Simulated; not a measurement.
Fluorite SrCl2, relaxed (plane waves) with several semilocal functionals. Each gives its own volume and its own elastic constant C11:

| level | V0 (Å³/atom) | elastic constant C11 (GPa) | ln V0 | ln C11 |
|---|---|---|---|---|
| LDA | 26.206 | 81.81 | 3.2660 | 4.4044 |
| r²SCAN | 28.519 | 73.78 | 3.3506 | 4.3011 |
| PBE | 29.089 | 66.75 | 3.3704 | 4.2010 |

**Question.** Fit a straight line to ln C11 against ln V0. What does it predict for PBEsol, whose volume is 27.469 Å³/atom?

**Answer.** With x = ln V0 and y = ln C11: means 3.32900 and 4.30217; Σ(Δx Δy) = -0.01065, Σ(Δx²) = 0.006150, so the slope is -1.73. At x = 3.3131 the line gives y = 4.30217 + (-1.73) × (3.3131 − 3.32900) = 4.3297, or 75.92 GPa. The run with PBEsol gives 73.14 GPa, -3.7 % from the line. The rows used scatter about it by up to 3.7 %, while the largest value lies 23 % above the smallest.

The program's density-functional and Hartree–Fock values are scalar-relativistic unless marked +SOC, with PAW data made under PBE.

The program is an electronic-structure code.
